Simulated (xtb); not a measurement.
# C2H2F2 (SMILES F/C=C\F): a chain of runs

Aim: an optimisation with harmonic vibrations (singlet C2H2F2, GFN1-xTB), then an optimisation with harmonic vibrations (singlet [C2HF2]−, GFN1-xTB), then an optimisation with harmonic vibrations (singlet [C2HF2]−, GFN1-xTB) of C2H2F2 and its partners. 

Program for the calculation: xtb 6.7.1 later snapshot.

### Step 1. The structure to begin with

C2H2F2 has 6 atoms, charge 0, and is taken as a singlet. As SMILES, `F/C=C\F`. The shape is that of a GFN2-xTB optimisation. The run starts from this shape.

Bond lengths: F1–C2 1.335 Å, C2–C3 1.321 Å, C3–F4 1.335 Å, C2–H5 1.079 Å, C3–H6 1.078 Å. Angles: F1–C2–C3 123.7°, C2–C3–F4 123.7°, F1–C2–H5 113.2°, C3–C2–H5 123.0°, C2–C3–H6 123.2°, F4–C3–H6 113.1°.

### Step 2. An optimisation with harmonic vibrations at GFN1-xTB (run 1)

geom.xyz reads:

```xyz
6

F      0.19236    -0.83636    -1.52084
C      0.40521     0.02728    -0.52571
C     -0.32739     0.07641     0.57241
F     -1.36257    -0.73309     0.80899
H      1.23965     0.68718    -0.70578
H     -0.14727     0.77858     1.37093
```

On the command line:

```console
xtb geom.xyz --gfn 1 --ohess --parallel 1 > xtb.out
```

Standard output:

```text
* xtb version 6.7.1
[...]
          :  # basis functions                  20          :
[...]
          :  # electrons                        24          :
[...]
          :  Hamiltonian                  GFN1-xTB          :
[...]
          :  net charge                          0          :
          :  unpaired electrons                  0          :
[...]
   *** convergence criteria satisfied after 8 iterations ***
[...]
   *** GEOMETRY OPTIMIZATION CONVERGED AFTER 5 ITERATIONS ***
[...]
   *** convergence criteria satisfied after 3 iterations ***
[...]
         ::                     SUMMARY                     ::
         :::::::::::::::::::::::::::::::::::::::::::::::::::::
         :: total energy             -15.544870105732 Eh    ::
         :: gradient norm              0.000438983418 Eh/a0 ::
         :: HOMO-LUMO gap              5.274267669596 eV    ::
         ::.................................................::
         :: SCC energy               -15.648708658504 Eh    ::
         :: -> electrostatic           0.031883832860 Eh    ::
         :: repulsion energy           0.104874936668 Eh    ::
         :: dispersion energy         -0.001036383896 Eh    ::
         :: halogen bond corr.         0.000000000000 Eh    ::
         :: add. restraining           0.000000000000 Eh    ::
         :: total charge               0.000000000000 e     ::
         :::::::::::::::::::::::::::::::::::::::::::::::::::::
[...]
        12        2.0000           -0.4515931             -12.2885 (HOMO)
        13                         -0.2577673              -7.0142 (LUMO)
[...]
 projected vibrational frequencies (cm⁻¹)
eigval :       -0.00     0.00     0.00     0.00     0.00     0.00
eigval :      210.11   438.38   704.98   764.65   770.45  1024.84
eigval :     1114.65  1204.12  1301.42  1751.61  3109.85  3128.14
 reduced masses (amu)
    1:      7.88    2:     11.70    3:      9.25    4:     13.22    5:     10.89    6:      3.73
    7:     14.36    8:      6.42    9:      8.15   10:      1.29   11:      1.14   12:      3.59
   13:      2.62   14:      1.27   15:      1.66   16:      8.69   17:      1.08   18:      1.09
 IR intensities (km·mol⁻¹)
[...]
          | TOTAL ENERGY              -15.544870105732 Eh   |
          | TOTAL ENTHALPY            -15.504536395479 Eh   |
          | TOTAL FREE ENERGY         -15.535274302154 Eh   |
          | GRADIENT NORM               0.000438983395 Eh/α |
[...]
```

Standard error:

```text
normal termination of xtb
```

It took 0.087 s on 1 thread of Arm Neoverse V2, shared host.

### Step 3. [C2HF2]−: an optimisation with harmonic vibrations at GFN1-xTB (run 2)

input.xyz reads:

```xyz
5
C2HF2
F      0.192360    -0.836360    -1.520840
C      0.405210     0.027280    -0.525710
C     -0.327390     0.076410     0.572410
F     -1.362570    -0.733090     0.808990
H      1.239650     0.687180    -0.705780
```

On the command line:

```console
xtb input.xyz --ohess --gfn 1 -c -1 > input.out 2> xtb.err
```

Standard output:

```text
* xtb version 6.7.1
[...]
          :  # basis functions                  18          :
[...]
          :  # electrons                        24          :
[...]
          :  Hamiltonian                  GFN1-xTB          :
[...]
          :  net charge                         -1          :
          :  unpaired electrons                  0          :
[...]
   *** convergence criteria satisfied after 8 iterations ***
[...]
   *** GEOMETRY OPTIMIZATION CONVERGED AFTER 10 ITERATIONS ***
[...]
   *** convergence criteria satisfied after 3 iterations ***
[...]
         ::                     SUMMARY                     ::
         :::::::::::::::::::::::::::::::::::::::::::::::::::::
         :: total energy             -15.172733579069 Eh    ::
         :: gradient norm              0.000572507728 Eh/a0 ::
         :: HOMO-LUMO gap              4.745842904489 eV    ::
         ::.................................................::
         :: SCC energy               -15.255303048585 Eh    ::
         :: -> electrostatic           0.173706594104 Eh    ::
         :: repulsion energy           0.083375514649 Eh    ::
         :: dispersion energy         -0.000806045133 Eh    ::
         :: halogen bond corr.         0.000000000000 Eh    ::
         :: add. restraining           0.000000000000 Eh    ::
         :: total charge              -1.000000000000 e     ::
         :::::::::::::::::::::::::::::::::::::::::::::::::::::
[...]
        12        2.0000           -0.1230111              -3.3473 (HOMO)
        13                          0.0513954               1.3985 (LUMO)
[...]
 projected vibrational frequencies (cm⁻¹)
eigval :       -0.00    -0.00    -0.00     0.00     0.00     0.00
eigval :      183.09   480.01   592.15   676.58   751.26   932.29
eigval :     1264.71  1635.47  3059.97
 reduced masses (amu)
    1:      9.73    2:     12.95    3:     12.19    4:     15.70    5:      7.92    6:      8.69
    7:     17.23    8:      9.90    9:     14.06   10:      8.92   11:      1.19   12:      9.99
   13:      1.09   14:      9.78   15:      1.09
 IR intensities (km·mol⁻¹)
[...]
          | TOTAL ENERGY              -15.172733579069 Eh   |
          | TOTAL ENTHALPY            -15.145871218486 Eh   |
          | TOTAL FREE ENERGY         -15.177491014990 Eh   |
          | GRADIENT NORM               0.000572507690 Eh/α |
[...]
```

Standard error:

```text
normal termination of xtb
```

It also wrote vibspectrum:

```text
$vibrational spectrum
#  mode     symmetry     wave number   IR intensity    selection rules
#                         cm**(-1)      (km*mol⁻¹)        IR
     1                      -0.00         0.00000          -
     2                      -0.00         0.00000          -
     3                      -0.00         0.00000          -
     4                       0.00         0.00000          -
     5                       0.00         0.00000          -
     6                       0.00         0.00000          -
     7        a            183.09        26.63185         YES
     8        a            480.01         1.60293         YES
     9        a            592.15       360.20312         YES
    10        a            676.58        87.65086         YES
    11        a            751.26         0.06270         YES
    12        a            932.29       150.25432         YES
    13        a           1264.71        39.04712         YES
    14        a           1635.47       153.38132         YES
    15        a           3059.97        69.34385         YES
$end
```

It took 0.071 s on 1 thread of Arm Neoverse V2, shared host.

### Step 4. [C2HF2]−: an optimisation with harmonic vibrations at GFN1-xTB (run 3)

input.xyz reads:

```xyz
5

F      0.19236000    -0.83636000    -1.52084000
C      0.40521000     0.02728000    -0.52571000
C     -0.32739000     0.07641000     0.57241000
F     -1.36257000    -0.73309000     0.80899000
H     -0.14727000     0.77858000     1.37093000
```

On the command line:

```console
xtb input.xyz --ohess -c -1 --uhf 0 --gfn 1 > input.out
```

Standard output:

```text
* xtb version 6.7.1
[...]
          :  # basis functions                  18          :
[...]
          :  # electrons                        24          :
[...]
          :  Hamiltonian                  GFN1-xTB          :
[...]
          :  net charge                         -1          :
          :  unpaired electrons                  0          :
[...]
   *** convergence criteria satisfied after 8 iterations ***
[...]
   *** GEOMETRY OPTIMIZATION CONVERGED AFTER 9 ITERATIONS ***
[...]
   *** convergence criteria satisfied after 3 iterations ***
[...]
         ::                     SUMMARY                     ::
         :::::::::::::::::::::::::::::::::::::::::::::::::::::
         :: total energy             -15.172732581374 Eh    ::
         :: gradient norm              0.000895474725 Eh/a0 ::
         :: HOMO-LUMO gap              4.745361487383 eV    ::
         ::.................................................::
         :: SCC energy               -15.255354553971 Eh    ::
         :: -> electrostatic           0.173677086442 Eh    ::
         :: repulsion energy           0.083427982021 Eh    ::
         :: dispersion energy         -0.000806009423 Eh    ::
         :: halogen bond corr.         0.000000000000 Eh    ::
         :: add. restraining           0.000000000000 Eh    ::
         :: total charge              -1.000000000000 e     ::
         :::::::::::::::::::::::::::::::::::::::::::::::::::::
[...]
        12        2.0000           -0.1229046              -3.3444 (HOMO)
        13                          0.0514842               1.4010 (LUMO)
[...]
 projected vibrational frequencies (cm⁻¹)
eigval :       -0.00    -0.00    -0.00    -0.00     0.00     0.00
eigval :      182.96   479.78   592.77   676.44   750.86   932.85
eigval :     1265.28  1636.06  3059.88
 reduced masses (amu)
    1:     11.85    2:      6.02    3:     14.68    4:     10.72    5:     13.85    6:     12.06
    7:     17.23    8:      9.90    9:     14.07   10:      8.92   11:      1.19   12:      9.99
   13:      1.09   14:      9.79   15:      1.09
 IR intensities (km·mol⁻¹)
[...]
          | TOTAL ENERGY              -15.172732581374 Eh   |
          | TOTAL ENTHALPY            -15.145867075482 Eh   |
          | TOTAL FREE ENERGY         -15.177487340204 Eh   |
          | GRADIENT NORM               0.000895474792 Eh/α |
[...]
```

Standard error:

```text
normal termination of xtb
```

It also wrote vibspectrum:

```text
$vibrational spectrum
#  mode     symmetry     wave number   IR intensity    selection rules
#                         cm**(-1)      (km*mol⁻¹)        IR
     1                      -0.00         0.00000          -
     2                      -0.00         0.00000          -
     3                      -0.00         0.00000          -
     4                      -0.00         0.00000          -
     5                       0.00         0.00000          -
     6                       0.00         0.00000          -
     7        a            182.96        26.62468         YES
     8        a            479.78         1.59862         YES
     9        a            592.77       360.04981         YES
    10        a            676.44        88.51115         YES
    11        a            750.86         0.06134         YES
    12        a            932.85       150.72262         YES
    13        a           1265.28        39.16055         YES
    14        a           1636.06       153.43722         YES
    15        a           3059.88        69.35820         YES
$end
```

It also wrote xtbopt.xyz:

```text
5
 energy: -15.172732581374 gnorm: 0.000895474725 xtb: 6.7.1
F            0.22818486449124       -0.83632943185145       -1.57185549879621
C            0.45367942356952        0.07339089837930       -0.52386801469097
C           -0.30413793171332        0.06661804622430        0.52730885824341
F           -1.47020594132458       -0.75352289655900        0.92868237445024
H           -0.14718154941678        0.76267110646748        1.34551780737324
```

Run time: 0.07 s. Hardware: 1 thread of Arm Neoverse V2, shared host.

### Step 5. What came out

| quantity | value |
| --- | --- |
| run 1, GFN1-xTB: total energy at the end | -15.54487 Eh |
| run 1, GFN1-xTB: dipole moment | 2.99 D |
| run 1, GFN1-xTB: HOMO energy | -12.29 eV |
| run 1, GFN1-xTB: LUMO energy | -7.01 eV |
| run 1, GFN1-xTB: HOMO–LUMO gap | 5.27 eV |
| run 1, GFN1-xTB: dispersion energy | -2.72 kJ/mol |
| run 1, GFN1-xTB: lowest harmonic wavenumber | 210 cm⁻¹ |
| run 1, GFN1-xTB: highest harmonic wavenumber | 3128 cm⁻¹ |
| run 1, GFN1-xTB: zero-point energy | 92.8 kJ/mol |
| [C2HF2]−, run 2: total energy at the end | -15.17273 Eh |
| [C2HF2]−, run 2: HOMO energy | -3.35 eV |
| [C2HF2]−, run 2: LUMO energy | 1.40 eV |
| [C2HF2]−, run 2: HOMO–LUMO gap | 4.75 eV |
| [C2HF2]−, run 2: dispersion energy | -2.12 kJ/mol |
| [C2HF2]−, run 2: lowest harmonic wavenumber | 183 cm⁻¹ |
| [C2HF2]−, run 2: highest harmonic wavenumber | 3060 cm⁻¹ |
| [C2HF2]−, run 2: zero-point energy | 57.3 kJ/mol |
| [C2HF2]−, run 3: total energy at the end | -15.17273 Eh |
| [C2HF2]−, run 3: HOMO energy | -3.34 eV |
| [C2HF2]−, run 3: LUMO energy | 1.40 eV |
| [C2HF2]−, run 3: HOMO–LUMO gap | 4.75 eV |
| [C2HF2]−, run 3: dispersion energy | -2.12 kJ/mol |
| [C2HF2]−, run 3: lowest harmonic wavenumber | 183 cm⁻¹ |
| [C2HF2]−, run 3: highest harmonic wavenumber | 3060 cm⁻¹ |
| [C2HF2]−, run 3: zero-point energy | 57.3 kJ/mol |

All 12 modes (run 1, GFN1-xTB) are real, so the shape is a minimum at this level. All 9 modes ([C2HF2]−, run 2) are real, so the shape is a minimum at this level. All 9 modes ([C2HF2]−, run 3) are real, so the shape is a minimum at this level.
